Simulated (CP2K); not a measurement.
# AlNH3 (SMILES [NH2][AlH]) at MNDOD

What is the energy change on altering one bond length of AlNH3 at MNDOD? 

The calculation is run with CP2K 2026.2.

## (1) Starting point

AlNH3 has 5 atoms, charge 0, and is taken as a doublet. SMILES: `[NH2][AlH]`. The shape is that of a PBE0-D4/def2-TZVP optimisation. This is one conformer, not always the lowest.

Bond lengths: N1–Al2 1.774 Å, N1–H3 1.007 Å, N1–H4 1.008 Å, Al2–H5 1.604 Å. Angles: N1–Al2–H5 115.7°, Al2–N1–H3 125.4°, Al2–N1–H4 124.4°, H3–N1–H4 110.2°.

## (2) Energy and forces at MNDOD

molecule.pdb reads:

```
HETATM    1 N    MOL A   1      -0.117  -0.661   0.175  1.00  0.00           N
HETATM    2 Al   MOL A   1       0.837   0.834   0.121  1.00  0.00          AL
HETATM    3 H    MOL A   1       0.148  -1.505   0.656  1.00  0.00           H
HETATM    4 H    MOL A   1      -1.010  -0.783  -0.277  1.00  0.00           H
HETATM    5 H    MOL A   1       0.192   2.041  -0.715  1.00  0.00           H
END
```

molecule.inp reads:

```
&GLOBAL
 PROJECT_NAME molecule
 RUN_TYPE ENERGY_FORCE
 PRINT_LEVEL MEDIUM
&END GLOBAL

&FORCE_EVAL
 METHOD QUICKSTEP
 &DFT
  MULTIPLICITY 2
  LSD T
  &QS
   METHOD MNDOD
   EPS_DEFAULT 1.0E-10
   &SE
    &COULOMB
     CUTOFF [angstrom] 50
     RC_RANGE [angstrom] 0
    &END COULOMB
    &EXCHANGE
     CUTOFF [angstrom] 50
     RC_RANGE [angstrom] 0
    &END EXCHANGE
   &END SE
  &END QS
  &POISSON
   PERIODIC NONE
   POISSON_SOLVER ANALYTIC
  &END POISSON
  &SCF
   SCF_GUESS ATOMIC
   EPS_SCF 1.0E-06
   MAX_SCF 150
   ADDED_MOS 8
   &DIAGONALIZATION
    ALGORITHM STANDARD
   &END DIAGONALIZATION
   &MIXING
    METHOD DIRECT_P_MIXING
    ALPHA 0.4
   &END MIXING
  &END SCF
  &PRINT
   &MOMENTS
    PERIODIC F
    REFERENCE COM
    MAX_MOMENT 1
   &END MOMENTS
   &MO ON
    ENERGIES T
    OCCUPATION_NUMBERS T
    NDIGITS 6
    &EACH
     QS_SCF 0
    &END EACH
    ADD_LAST NUMERIC
   &END MO
   &HIRSHFELD OFF
   &END HIRSHFELD
  &END PRINT
 &END DFT
 &SUBSYS
  &CELL
   ABC 11.8 13.5 11.4
   PERIODIC NONE
  &END CELL
  &TOPOLOGY
   COORD_FILE_NAME molecule.pdb
   COORD_FILE_FORMAT PDB
   CONN_FILE_FORMAT OFF
   &CENTER_COORDINATES
   &END CENTER_COORDINATES
  &END TOPOLOGY
 &END SUBSYS
 &PRINT
  &FORCES ON
  &END FORCES
 &END PRINT
&END FORCE_EVAL
```

The run is started by

```sh
$ OMP_NUM_THREADS=1 cp2k.psmp -i molecule.inp > molecule.out 2>&1
```

The program printed:

```text
CP2K| version string:                                       CP2K version 2026.2
[...]
 GLOBAL| Method name                                                        CP2K
[...]
 GLOBAL| Run type                                                   ENERGY_FORCE
[...]
                             - Atoms:                                          5
[...]
                             - Spherical basis functions:                     16
[...]
 Number of electrons:                                                          6
[...]
     1 P_Mix/Diag. 0.40E+00    0.0     0.42964588        -7.9648190551 -7.96E+00
[...]
    19 DIIS/Diag.  0.17E-06    0.0     0.00000063       -10.9513099140 -1.61E-12
  *** SCF run converged in    19 steps ***
  Core-core repulsion energy [eV]:                            307.13941616558219
  Core Hamiltonian energy [eV]:                              -476.34541836187640
  Two-electron integral energy [eV]:                         -257.58859121056457
  Electronic energy [eV]:                                    -605.13971396715863
  Total energy [eV]:                                         -298.00029780157644
  Atomic reference energy [eV]:                               298.87000842391484
  Heat of formation [kcal/mol]:                                20.05600499537841
[...]
 SE_DIPOLE| Moment [Debye]         -0.44168552       1.69698121      -0.91563190
 SE_DIPOLE| Derivative [a.u.]       0.00000000       0.00000000       0.00000000
 ENERGY| Total FORCE_EVAL ( QS ) energy [hartree]            -10.951309913985824
 FORCES| Atomic forces [hartree/bohr]
 FORCES|   Atom     x               y               z               |f|
 FORCES|      1 -2.61273653E-03 -1.05381413E-02  2.69591157E-03   1.11869010E-02
 FORCES|      2 -1.69351436E-02  3.42942188E-02 -2.29731723E-02   4.46168038E-02
 FORCES|      3 -2.71664842E-03  2.84163570E-03 -2.64880143E-03   4.74038195E-03
 FORCES|      4  3.93229247E-03 -6.47116568E-04  2.45520425E-03   4.68078111E-03
 FORCES|      5  1.83322361E-02 -2.59505966E-02  2.04708579E-02   3.77963010E-02
 FORCES| Sum     4.85722573E-17  9.71445147E-17  4.16333634E-17
 FORCES| Total atomic force                                       1.16317057E-16
[...]
```

Run time: 1 s. Hardware: 1 thread of Intel Xeon Platinum 8488C (Sapphire Rapids), shared host; peak memory 0.19 GiB.

## (3) The distorted shape at the same level

molecule.pdb reads:

```
HETATM    1 N    MOL A   1       0.062  -0.636   0.266  1.00  0.00           N
HETATM    2 Al   MOL A   1       1.015   0.858   0.211  1.00  0.00          AL
HETATM    3 H    MOL A   1       0.327  -1.481   0.746  1.00  0.00           H
HETATM    4 H    MOL A   1      -1.010  -0.783  -0.277  1.00  0.00           H
HETATM    5 H    MOL A   1       0.371   2.066  -0.625  1.00  0.00           H
END
```

job.inp reads:

```
&GLOBAL
    PROJECT_NAME job
    RUN_TYPE ENERGY_FORCE
    PRINT_LEVEL MEDIUM
&END GLOBAL

&FORCE_EVAL
    METHOD QUICKSTEP
    &DFT
        MULTIPLICITY 2
        LSD T
        &QS
            METHOD MNDOD
            EPS_DEFAULT 1.0E-10
            &SE
                &COULOMB
                    CUTOFF [angstrom] 50
                    RC_RANGE [angstrom] 0
                &END COULOMB
                &EXCHANGE
                    CUTOFF [angstrom] 50
                    RC_RANGE [angstrom] 0
                &END EXCHANGE
            &END SE
        &END QS
        &POISSON
            PERIODIC NONE
            POISSON_SOLVER ANALYTIC
        &END POISSON
        &SCF
            SCF_GUESS ATOMIC
            EPS_SCF 1.0E-06
            MAX_SCF 150
            ADDED_MOS 8
            &DIAGONALIZATION
                ALGORITHM STANDARD
            &END DIAGONALIZATION
            &MIXING
                METHOD DIRECT_P_MIXING
                ALPHA 0.4
            &END MIXING
        &END SCF
        &PRINT
            &MOMENTS
                PERIODIC F
                REFERENCE COM
                MAX_MOMENT 1
            &END MOMENTS
            &MO ON
                ENERGIES T
                OCCUPATION_NUMBERS T
                NDIGITS 6
                &EACH
                    QS_SCF 0
                &END EACH
                ADD_LAST NUMERIC
            &END MO
            &HIRSHFELD OFF
            &END HIRSHFELD
        &END PRINT
    &END DFT
    &SUBSYS
        &CELL
            ABC 12 13.5 11.4
            PERIODIC NONE
        &END CELL
        &TOPOLOGY
            COORD_FILE_NAME molecule.pdb
            COORD_FILE_FORMAT PDB
            CONN_FILE_FORMAT OFF
            &CENTER_COORDINATES
            &END CENTER_COORDINATES
        &END TOPOLOGY
    &END SUBSYS
    &PRINT
        &FORCES ON
        &END FORCES
    &END PRINT
&END FORCE_EVAL
```

The run is started by

```sh
$ OMP_NUM_THREADS=1 cp2k.psmp -i job.inp -o job.out
```

The program printed:

```text
CP2K| version string:                                       CP2K version 2026.2
[...]
 GLOBAL| Method name                                                        CP2K
[...]
 GLOBAL| Run type                                                   ENERGY_FORCE
[...]
                             - Atoms:                                          5
[...]
                             - Spherical basis functions:                     16
[...]
 Number of electrons:                                                          6
[...]
     1 P_Mix/Diag. 0.40E+00    0.0     0.37155915        -8.0729017458 -8.07E+00
[...]
    18 DIIS/Diag.  0.37E-06    0.0     0.00000072       -10.9247117605 -1.76E-11
  *** SCF run converged in    18 steps ***
  Core-core repulsion energy [eV]:                            298.62787034832030
  Core Hamiltonian energy [eV]:                              -473.74644886252656
  Two-electron integral energy [eV]:                         -244.31589344522115
  Electronic energy [eV]:                                    -595.90439558513708
  Total energy [eV]:                                         -297.27652523681678
  Atomic reference energy [eV]:                               298.87000842391484
  Heat of formation [kcal/mol]:                                36.74659816682744
[...]
 SE_DIPOLE| Moment [Debye]         -0.28091963       1.73708904      -0.83817949
 SE_DIPOLE| Derivative [a.u.]       0.00000000       0.00000000       0.00000000
 ENERGY| Total FORCE_EVAL ( QS ) energy [hartree]            -10.924711760487689
 FORCES| Atomic forces [hartree/bohr]
 FORCES|   Atom     x               y               z               |f|
 FORCES|      1 -8.98403654E-02 -2.14944149E-02 -4.19253187E-02   1.01444731E-01
 FORCES|      2 -2.27926451E-02  2.99107668E-02 -2.45272565E-02   4.48970484E-02
 FORCES|      3 -8.14173527E-03  4.32022518E-03 -6.24240981E-03   1.11319306E-02
 FORCES|      4  1.02317422E-01  1.30741983E-02  5.22029945E-02   1.15606843E-01
 FORCES|      5  1.84573242E-02 -2.58107754E-02  2.04919906E-02   3.77728821E-02
 FORCES| Sum    -8.32667268E-17 -5.55111512E-17  0.00000000E+00
 FORCES| Total atomic force                                       1.00074151E-16
[...]
```

Wall time 1 s (1 thread of Intel Xeon Platinum 8488C (Sapphire Rapids), shared host); peak memory 0.19 GiB.

## (4) Results

Level: MNDOD.

```
                                                         quantity          value
                                        first shape: total energy   -10.95131 Eh
                                       first shape: dipole moment         1.98 D
                  first shape: HOMO energy (highest over α and β)       -7.99 eV
                   first shape: LUMO energy (lowest over α and β)        0.43 eV
           first shape: heat of formation at this unrelaxed shape  20.1 kcal/mol
                            first shape: largest force on an atom     2.294 eV/Å
                                    distorted shape: total energy   -10.92471 Eh
                                   distorted shape: dipole moment         1.95 D
              distorted shape: HOMO energy (highest over α and β)       -7.93 eV
               distorted shape: LUMO energy (lowest over α and β)        0.39 eV
       distorted shape: heat of formation at this unrelaxed shape  36.7 kcal/mol
                        distorted shape: largest force on an atom     5.945 eV/Å
energy change with the N1–H4 bond stretched from 1.008 to 1.211 Å       0.724 eV
```

In words: With the N1–H4 bond stretched from 1.008 to 1.211 Å the energy rises by 0.72 eV (16.7 kcal/mol). The first shape isn't relaxed at this level, so the change isn't measured from a minimum. The largest force (first shape) is 2.29 eV/Å: the shape isn't a stationary point for this species at this level.
